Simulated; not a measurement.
# Cerium, fcc under PBE: how the Fermi-Dirac smearing moves the result

Aim: find which Fermi-Dirac smearing width is enough for energy and pressure. The geometry was relaxed under PBE beforehand and stays fixed; 6 values are run, from 0.01 to 1.0 eV. Wanted are the values from which on the energy stays within 10 and 1 meV/atom, and the pressure within 0.5 GPa, of the narrowest run. Within the series other settings stay. Spin polarisation is left out.

Computed with an electronic-structure code (DFT PBE, plane waves with PAW, scalar-relativistic, unless a step says otherwise).

### Step 1. Starting point

The structure is cubic, space group Fm-3m (No. 225). Conventional cell: a = 4.755 Å, b = 4.755 Å, c = 4.755 Å, α = 90.00°, β = 90.00°, γ = 90.00°. Ce (site symmetry m-3m) has 12 Ce at 3.36 Å as nearest neighbours.

Structure file:

```cif
data_structure
_symmetry_space_group_name_H-M 'Fm-3m'
_symmetry_Int_Tables_number 225
_cell_length_a 4.7549
_cell_length_b 4.7549
_cell_length_c 4.7549
_cell_angle_alpha 90.000
_cell_angle_beta 90.000
_cell_angle_gamma 90.000
_cell_volume 107.50
loop_
_atom_site_label
_atom_site_type_symbol
_atom_site_symmetry_multiplicity
_atom_site_Wyckoff_symbol
_atom_site_fract_x
_atom_site_fract_y
_atom_site_fract_z
_atom_site_occupancy
Ce1 Ce 4 a 0.00000 0.00000 0.00000 1
```

### Step 2. Run at 0.01 eV

The run at 0.01 eV.

Input file input.yaml:

```yaml
crystal:
  lattice:
    - [0.0, 2.3774557595, 2.3774557595]
    - [2.3774557595, 0.0, 2.3774557595]
    - [2.3774557595, 2.3774557595, 0.0]
  atoms:
    - { symbol: Ce, position: [0.0, 0.0, 0.0] }
hamiltonian:
  xc: pbe
  pseudopotentials:
    kind: paw
    paw:
      Ce: "pseudopotentials/Ce.paw"
basis:
  ecutwfc: 420
  fft_grid_basis: typed
kpoints:
  mp_grid: { grid: [11, 11, 11], shift: [0, 0, 0] }
magnetization:
  spin_polarized: false
scf:
  occupations: { method: fermi_dirac, width: 0.01 }
  lower_state_search: "off"
output:
  stress: true
```

Run with:

```bash
> dft run input.yaml --threads 1 --pin off --max-ram 3584MiB --backend cpu --events-out ev --progress --plain --runs-dir out
```

Standard output:

```text
band count auto-derived: 16 (N_el = 12.0; filled up to band 6; 10 by the electrons, moments and atoms)
Engine: dft, x86_64-unknown-linux-gnu
Pseudopotentials: kind: paw
Pseudopotential: Ce, paw, valence charge 12, recommended cutoff 420 eV (normal), <dir>
Functional definition: PBE
  parameter kappa = 0.804
  parameter beta = 0.06672455060314922
  exchange = pbe_x(kappa = kappa, mu = beta*pi^2/3)
  correlation = pbe_c(beta = beta)
Crystal: 1 atoms, lattice volume = 26.876 Å³
Basis set: ecut = 420 eV, 531 PW (Γ)
Bands: 16, of which v1, the nominal top of the filled ones, is band 6 counted from 1 (5 counted from 0)
Symmetry: 48 space group operations
Space group: Fm-3m (ITA 225), of the structure as read, at distance tolerance 3.0e-5 Å
k-points: 56 of 1331
Non-local potential: Ce, projectors of the file, l = 0: 3, l = 1: 2, l = 2: 2, l = 3: 3
PAW form: soft (Blöchl's): semilocal exchange-correlation on the pseudo side does not see the compensation charge
PAW one-centre angular grid: Ce, 590 points (default); XC on 64 Gauss nodes
Initial density: superposition of atomic densities (neutral atoms: chi_scale 0, normalization atom), corrected by the library's trained network
Initial wavefunctions: pseudopotential atomic-orbital guess
Functional: x = pbe(κ = 0.804, μ = 0.2195149727645171), c = pbe(β = 0.06672455060314922)
SCF iter   1: F=—  HF=-6575.597096 eV  |F-HF|=—  |Δ(HF+E_count)|=         —  Δρ=1.30e-2  dr2=3.32e-2  ethr=1.77e-3  ⟨swp⟩=5.9  Hψ=4684  notcnv=0  defer=2
preconditioner: auto → none  [insulator: Δε(μ)=0.045 eV  Ē_g=12.564 eV  σ=0.010 eV  W_gap=0.68  n_scr=8 (ndim 8)  ℏωp=22.7 eV  f_vac=0.006  D(μ)=0.94/eV (n_scr^D=8)  ε∞_Penn≈4.3]
SCF iter   2: F=—  HF=-6575.599614 eV  |F-HF|=—  |Δ(HF+E_count)|=   2.52e-3  Δρ=6.24e-3  dr2=7.28e-3  ethr=2.77e-4  ⟨swp⟩=2.0  Hψ=1795  notcnv=0  defer=29
SCF iter   3: F=—  HF=-6575.601114 eV  |F-HF|=—  |Δ(HF+E_count)|=   1.50e-3  Δρ=2.63e-4  dr2=1.03e-5  ethr=6.07e-5  ⟨swp⟩=2.4  Hψ=1323  notcnv=0  defer=92
SCF iter   4: F=—  HF=-6575.601126 eV  |F-HF|=—  |Δ(HF+E_count)|=   1.17e-5  Δρ=4.19e-5  dr2=3.99e-7  ethr=8.56e-8  ⟨swp⟩=2.0  Hψ=1128  notcnv=0  defer=92
iter 5 did not close the SCF: its close was put off for the readings that it lacked (scf_convergence_deferred on its scf_iter line)
SCF iter   5: F=-6575.601126 eV  HF=-6575.601126 eV  |F-HF|=3.95e-9  |Δ(HF+E_count)|=   5.61e-8  Δρ=5.52e-6  dr2=2.87e-9  ethr=3.32e-9  ⟨swp⟩=1.8  Hψ=956  notcnv=0  defer=92
SCF iter   6: F=-6575.601126 eV  HF=-6575.601126 eV  |F-HF|=1.91e-11  |Δ(HF+E_count)|=   4.59e-9  Δρ=7.22e-7  dr2=6.34e-11  ethr=2.39e-11  ⟨swp⟩=2.4  Hψ=2568  notcnv=0
SCF 1 converged in 6 iterations: F = -6575.601126 eV  dr2 = 6.34e-11
SCF converged after 6 iterations
Free energy (F): -6575.601126 eV
Harris-Foulkes:  -6575.601126 eV  (|F-HF|=1.91e-11)
Internal energy: -6575.600670 eV  (E = F + TS)
E sigma→0 (E₀):  -6575.600898 eV
Entropy (-TS):   -0.000456 eV (-0.456 meV/atom)
Fermi energy:    16.048513 eV
--- Per-component energies (eV) ---
  E_band       = 17.680227
  E_kinetic    = 373.963037
  E_local      = -310.227165  (includes V_loc(G=0)·N_el)
  E_nonlocal   = -41.723442
  E_hartree    = 104.802539
  E_xc         = -224.278776
  E_vxc        = -249.365932  (∫ρ·V_xc dr)
  E_paw        = -5478.440455  (= ΣΔE_a)
  E_vpaw       = 35.428744  (= ΣTr[D̂ρ^β])
  E_aug_tail   = 0.000000  (compensation charges beyond the density's cutoff)
  E_ewald      = -999.696408
  E_smearing   = -0.000456  (= −TS)
  E_closure    = -0.000000  (closes the sum)
  Σ components = -6575.601126   (vs F -6575.601126, Δ=0.00e0)
--- Stress (GPa, compression-positive) ---
       -0.539319       0.000000       0.000000
        0.000000      -0.539319      -0.000000
       -0.000000      -0.000000      -0.539319
  P = ⅓ Tr σ = -0.5393 GPa (-5.393 kbar)
```

It took 2.1 s on 1 thread of Intel Xeon Platinum 8259CL at 2.50GHz (Skylake/Cascade Lake), shared host; peak memory 0.49 GiB.

### Step 3. Run at 0.03 eV

The run at 0.03 eV.

input.yaml: that of step 2 with these lines changed.

```diff
@@ -21,3 +21,3 @@
 scf:
-  occupations: { method: fermi_dirac, width: 0.01 }
+  occupations: { method: fermi_dirac, width: 0.03 }
   lower_state_search: "off"
```

Run with:

```bash
> dft run input.yaml --threads 1 --pin off --max-ram 3584MiB --backend cpu --events-out ev --progress --plain --runs-dir out
```

Standard output:

```text
band count auto-derived: 16 (N_el = 12.0; filled up to band 6; 10 by the electrons, moments and atoms)
[... 8 set-up lines as earlier in the session ...]
Crystal: 1 atoms, lattice volume = 26.876 Å³
Basis set: ecut = 420 eV, 531 PW (Γ)
Bands: 16, of which v1, the nominal top of the filled ones, is band 6 counted from 1 (5 counted from 0)
[... 2 set-up lines as earlier in the session ...]
k-points: 56 of 1331
[... 6 set-up lines as earlier in the session ...]
SCF iter   1: F=—  HF=-6575.598470 eV  |F-HF|=—  |Δ(HF+E_count)|=         —  Δρ=1.28e-2  dr2=3.18e-2  ethr=1.77e-3  ⟨swp⟩=6.0  Hψ=4944  notcnv=0
preconditioner: auto → none  [metal: Δε(μ)=0.045 eV  Ē_g=12.564 eV  σ=0.030 eV  W_gap=0.35  n_scr=8 (ndim 8)  ℏωp=22.7 eV  f_vac=0.006  D(μ)=1.03/eV (n_scr^D=8)  sad-step TF]
SCF iter   2: F=—  HF=-6575.602040 eV  |F-HF|=—  |Δ(HF+E_count)|=   3.57e-3  Δρ=8.31e-3  dr2=1.46e-2  ethr=2.65e-4  ⟨swp⟩=2.0  Hψ=1698  notcnv=0
SCF iter   3: F=—  HF=-6575.602730 eV  |F-HF|=—  |Δ(HF+E_count)|=   6.90e-4  Δρ=8.00e-4  dr2=1.81e-4  ethr=1.22e-4  ⟨swp⟩=2.1  Hψ=1318  notcnv=0  defer=19
SCF iter   4: F=—  HF=-6575.602715 eV  |F-HF|=—  |Δ(HF+E_count)|=   1.49e-5  Δρ=4.23e-5  dr2=1.49e-7  ethr=1.51e-6  ⟨swp⟩=2.0  Hψ=1088  notcnv=0  defer=38
SCF iter   5: F=—  HF=-6575.602717 eV  |F-HF|=—  |Δ(HF+E_count)|=   1.52e-6  Δρ=2.93e-5  dr2=1.79e-7  ethr=1.24e-9  ⟨swp⟩=2.1  Hψ=1202  notcnv=0  defer=38
SCF iter   6: F=-6575.602717 eV  HF=-6575.602717 eV  |F-HF|=1.25e-9  |Δ(HF+E_count)|=   7.48e-9  Δρ=4.83e-6  dr2=3.49e-9  ethr=8.33e-10  ⟨swp⟩=3.6  Hψ=2702  notcnv=0
SCF 1 converged in 6 iterations: F = -6575.602717 eV  dr2 = 3.49e-9
SCF converged after 6 iterations
Free energy (F): -6575.602717 eV
Harris-Foulkes:  -6575.602717 eV  (|F-HF|=1.25e-9)
Internal energy: -6575.598726 eV  (E = F + TS)
E sigma→0 (E₀):  -6575.600721 eV
Entropy (-TS):   -0.003990 eV (-3.990 meV/atom)
Fermi energy:    16.074823 eV
--- Per-component energies (eV) ---
  E_band       = 17.697898
  E_kinetic    = 373.943557
  E_local      = -310.250732  (includes V_loc(G=0)·N_el)
  E_nonlocal   = -41.684041
  E_hartree    = 104.812482
  E_xc         = -224.267922
  E_vxc        = -249.352355  (∫ρ·V_xc dr)
  E_paw        = -5478.455662  (= ΣΔE_a)
  E_vpaw       = 35.415861  (= ΣTr[D̂ρ^β])
  E_aug_tail   = 0.000000  (compensation charges beyond the density's cutoff)
  E_ewald      = -999.696408
  E_smearing   = -0.003990  (= −TS)
  E_closure    = -0.000000  (closes the sum)
  Σ components = -6575.602717   (vs F -6575.602717, Δ=0.00e0)
--- Stress (GPa, compression-positive) ---
       -0.536052       0.000000      -0.000000
        0.000000      -0.536052      -0.000000
       -0.000000       0.000000      -0.536052
  P = ⅓ Tr σ = -0.5361 GPa (-5.361 kbar)
```

Run time: 2.6 s. Hardware: 1 thread of Intel Xeon Platinum 8259CL at 2.50GHz (Skylake/Cascade Lake), shared host; peak memory 0.48 GiB.

### Step 4. Run at 0.2 eV

The run at 0.2 eV.

input.yaml: that of step 3 with these lines changed.

```diff
@@ -21,3 +21,3 @@
 scf:
-  occupations: { method: fermi_dirac, width: 0.03 }
+  occupations: { method: fermi_dirac, width: 0.2 }
   lower_state_search: "off"
```

Run with:

```bash
> dft run input.yaml --threads 1 --pin off --max-ram 3584MiB --backend cpu --events-out ev --progress --plain --runs-dir out
```

Standard output:

```text
band count auto-derived: 16 (N_el = 12.0; filled up to band 6; 10 by the electrons, moments and atoms)
[... 8 set-up lines as earlier in the session ...]
Crystal: 1 atoms, lattice volume = 26.876 Å³
Basis set: ecut = 420 eV, 531 PW (Γ)
Bands: 16, of which v1, the nominal top of the filled ones, is band 6 counted from 1 (5 counted from 0)
[... 2 set-up lines as earlier in the session ...]
k-points: 56 of 1331
[... 6 set-up lines as earlier in the session ...]
SCF iter   1: F=—  HF=-6575.807775 eV  |F-HF|=—  |Δ(HF+E_count)|=         —  Δρ=1.48e-2  dr2=4.78e-2  ethr=1.77e-3  ⟨swp⟩=5.3  Hψ=4603  notcnv=0
preconditioner: auto → none  [metal: Δε(μ)=0.056 eV  Ē_g=12.772 eV  σ=0.200 eV  W_gap=0.07  n_scr=8 (ndim 8)  ℏωp=22.7 eV  f_vac=0.006  D(μ)=3.49/eV (n_scr^D=58)  sad-step TF]
SCF iter   2: F=—  HF=-6575.807169 eV  |F-HF|=—  |Δ(HF+E_count)|=   6.07e-4  Δρ=1.02e-2  dr2=2.41e-2  ethr=3.98e-4  ⟨swp⟩=1.0  Hψ=1344  notcnv=0
SCF iter   3: F=—  HF=-6575.805202 eV  |F-HF|=—  |Δ(HF+E_count)|=   1.97e-3  Δρ=1.07e-3  dr2=2.96e-4  ethr=2.01e-4  ⟨swp⟩=1.0  Hψ=896  notcnv=0
SCF iter   4: F=—  HF=-6575.805183 eV  |F-HF|=—  |Δ(HF+E_count)|=   1.82e-5  Δρ=1.15e-4  dr2=3.19e-6  ethr=2.47e-6  ⟨swp⟩=1.8  Hψ=1020  notcnv=0
SCF iter   5: F=—  HF=-6575.805183 eV  |F-HF|=—  |Δ(HF+E_count)|=   1.80e-7  Δρ=2.85e-5  dr2=1.73e-7  ethr=2.66e-8  ⟨swp⟩=2.5  Hψ=1407  notcnv=0
SCF iter   6: F=-6575.805183 eV  HF=-6575.805183 eV  |F-HF|=6.59e-9  |Δ(HF+E_count)|=   1.94e-8  Δρ=5.58e-6  dr2=6.32e-9  ethr=8.33e-10  ⟨swp⟩=4.4  Hψ=2562  notcnv=0
SCF 1 converged in 6 iterations: F = -6575.805183 eV  dr2 = 6.32e-9
SCF converged after 6 iterations
Free energy (F): -6575.805183 eV
Harris-Foulkes:  -6575.805183 eV  (|F-HF|=6.59e-9)
Internal energy: -6575.339032 eV  (E = F + TS)
E sigma→0 (E₀):  -6575.572107 eV
Entropy (-TS):   -0.466151 eV (-466.151 meV/atom)
Fermi energy:    16.119409 eV
--- Per-component energies (eV) ---
  E_band       = 18.982854
  E_kinetic    = 372.890935
  E_local      = -311.804054  (includes V_loc(G=0)·N_el)
  E_nonlocal   = -39.223916
  E_hartree    = 105.491978
  E_xc         = -223.672615
  E_vxc        = -248.607076  (∫ρ·V_xc dr)
  E_paw        = -5479.324951  (= ΣΔE_a)
  E_vpaw       = 34.741779  (= ΣTr[D̂ρ^β])
  E_aug_tail   = 0.000000  (compensation charges beyond the density's cutoff)
  E_ewald      = -999.696408
  E_smearing   = -0.466151  (= −TS)
  E_closure    = -0.000000  (closes the sum)
  Σ components = -6575.805183   (vs F -6575.805183, Δ=0.00e0)
--- Stress (GPa, compression-positive) ---
        1.911116      -0.000000       0.000000
       -0.000000       1.911116      -0.000000
        0.000000       0.000000       1.911116
  P = ⅓ Tr σ = 1.9111 GPa (19.111 kbar)
```

Wall time 2 s (1 thread of Intel Xeon Platinum 8259CL at 2.50GHz (Skylake/Cascade Lake), shared host); peak memory 0.49 GiB.

(Part 1 of 2 ends here.)
